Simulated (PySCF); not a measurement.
Ground-state electric properties of a mixed set of molecules.

All values: CAM-B3LYP/def2-SVPD (PySCF) at PBE0-D3(BJ)/def2-SVP geometries, gas phase, one conformer each. Core orbitals are frozen in the response; Δα² is half the sum of the squared differences of the principal polarisabilities. Atoms past krypton carry effective core potentials. The calculation is non-relativistic apart from the core potentials, for arsenic too.

(1) Rank by vertical ionisation energy (ΔSCF), lowest first.
A. `NCC1=CC=CC(F)=C1` (C7H8FN)
B. `C=CC[As](C)C` (C5H11As)
C. `C1CC[AsH]CC1` (C5H11As)
D. `P` (PH3)

(2) Rank by mean static polarisability, highest first.
A. `C=CC[As](C)C` (C5H11As)
B. `P` (PH3)
C. `CC(F)(F)OC1CC1` (C5H8F2O)
D. `C1CC[AsH]CC1` (C5H11As)
E. `[CH2]=[Nb]([S]C)([S]C)[S]C` (C4H11NbS3)

(3) Rank by HOMO–LUMO gap, lowest first.
A. `NCc1cccc(F)c1` (C7H8FN)
B. `P` (PH3)
C. `C1(CC1)OC(C)(F)F` (C5H8F2O)
D. `[CH2]=[Nb]([S]C)([S]C)[S]C` (C4H11NbS3)
E. `C1CC[AsH]CC1` (C5H11As)

Results:

(1) B (8.50 eV), C (8.73 eV), A (9.02 eV), D (10.56 eV).

(2) E (24.57 Å³), A (14.40 Å³), D (13.07 Å³), C (9.51 Å³), B (4.39 Å³).

(3) D (6.98 eV), A (8.71 eV), E (9.02 eV), B (10.68 eV), C (10.97 eV).

All values together:

```
                    SMILES    formula  μ (D)  HOMO (eV)  LUMO (eV)  α (Å³)  Δα (Å³)  electrons  α per electron (Å³)  ΔSCF removal energy (eV)
             NCc1cccc(F)c1     C7H8FN   1.43      -8.31       0.39   13.25     6.63         66                0.201                      9.02
            CC(F)(F)OC1CC1    C5H8F2O   1.06      -9.52       1.45    9.51     2.20         64                0.149                         –
[CH2]=[Nb]([S]C)([S]C)[S]C  C4H11NbS3   1.92      -8.09      -1.11   24.57     4.13        124                0.198                         –
              C1CC[AsH]CC1    C5H11As   1.28      -7.91       1.11   13.07     2.51         74                0.177                      8.73
              C=CC[As](C)C    C5H11As   1.15      -7.78       1.01   14.40     5.52         74                0.195                      8.50
                         P        PH3   0.62      -9.17       1.51    4.39     0.06         18                0.244                     10.56
```

Conformers: `[NH2:1][CH2:2][c:3]1[cH:4][cH:5][cH:6][c:7]([F:8])[cH:9]1` with H–N1–C2–C3 -58° and 58°, N1–C2–C3–C4 -89°; `[CH3:1][C:2]([F:3])([F:4])[O:5][CH:6]1[CH2:7][CH2:8]1` with C1–C2–O5–C6 -176°, C2–O5–C6–C7 -155°; `[CH2]=[Nb]([S]C)([S]C)[S]C` (singlet state); `[CH2:1]1[CH2:2][CH2:3][AsH:4][CH2:5][CH2:6]1` with C6–C1–C2–C3 -37°, C1–C2–C3–As4 68°, C2–C3–As4–C5 -28°, C3–As4–C5–C6 -35°; `[CH2:1]=[CH:2][CH2:3][As:4]([CH3:5])[CH3:6]` with C1–C2–C3–As4 -102°, C2–C3–As4–C5 -164°.

A dash marks a removal energy that wasn't run or isn't settled.

Task: How closely does the mean polarisability follow the number of electrons in this set?

Result: The correlation coefficient is 0.98; α per electron runs from 0.149 to 0.244 Å³.

Timing: 6 timed runs behind this (TDDFT CAM-B3LYP/def2-SVPD; inputs of 4 to 19 atoms) took 1.7 s to 7.7 min of wall time each (median 2.8 min), on one thread of Arm Neoverse V1 or Intel Xeon at 2.5 GHz (where recorded). Some hosts were shared with other jobs, which can slow a run.
